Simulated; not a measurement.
`OCSP` at its PBE0-D4/def2-TZVP geometry, where that method's forces vanish. Total charge 0; spin multiplicity 1.

```json
{"atom": "O1", "x (Å)": "0.441", "y (Å)": "0.714", "z (Å)": "-1.409"}
{"atom": "C2", "x (Å)": "-0.598", "y (Å)": "0.815", "z (Å)": "-0.496"}
{"atom": "S3", "x (Å)": "-0.096", "y (Å)": "0.880", "z (Å)": "1.261"}
{"atom": "P4", "x (Å)": "0.634", "y (Å)": "-1.044", "z (Å)": "1.647"}
{"atom": "H5", "x (Å)": "0.861", "y (Å)": "-0.146", "z (Å)": "-1.303"}
{"atom": "H6", "x (Å)": "-1.328", "y (Å)": "0.004", "z (Å)": "-0.597"}
{"atom": "H7", "x (Å)": "-1.096", "y (Å)": "1.770", "z (Å)": "-0.675"}
{"atom": "H8", "x (Å)": "1.560", "y (Å)": "-1.186", "z (Å)": "0.573"}
{"atom": "H9", "x (Å)": "-0.378", "y (Å)": "-1.808", "z (Å)": "0.999"}
```

For each bond, give half the difference of the two atoms' forces along it (eV/Å; positive pushes the atoms apart) under PBE-D4, r2SCAN-D4, B3LYP-D4, ωB97M-V in def2-TZVPP. (An estimate is asked.)

Computed: 
```tsv
bond	length (Å)	PBE-D4	r2SCAN-D4	B3LYP-D4	ωB97M-V
O1–C2	1.387	0.27	0.24	0.32	0.35
O1–H5	0.962	0.42	0.02	-0.05	-0.13
C2–S3	1.829	0.18	0.18	0.19	-0.05
C2–H6	1.095	0.06	-0.08	-0.15	-0.14
C2–H7	1.091	0.09	-0.08	-0.19	-0.14
S3–P4	2.093	0.17	0.04	0.27	0.12
P4–H8	1.425	0.23	0.02	-0.06	-0.15
P4–H9	1.424	0.22	0.02	-0.06	-0.14
```

B3LYP here is the variant with VWN-RPA as its local correlation; programs differ in this.

Wall-clock times of runs on this molecule (9 atoms): PBE-D4/def2-TZVPP single point, 6 s; PBE0-D4/def2-TZVPP single point, 7 s; B3LYP-D4/def2-TZVPP single point, 11 s; B97M-V/def2-TZVPP single point, 17 s; PBE0-D4/def2-TZVP relaxation, 86 s; PBE0-D4/def2-TZVP vibrational analysis, 4.5 min. They ran on 2 threads of Intel Xeon Platinum 8259CL. The hosts were shared with other jobs. The program was a development build.
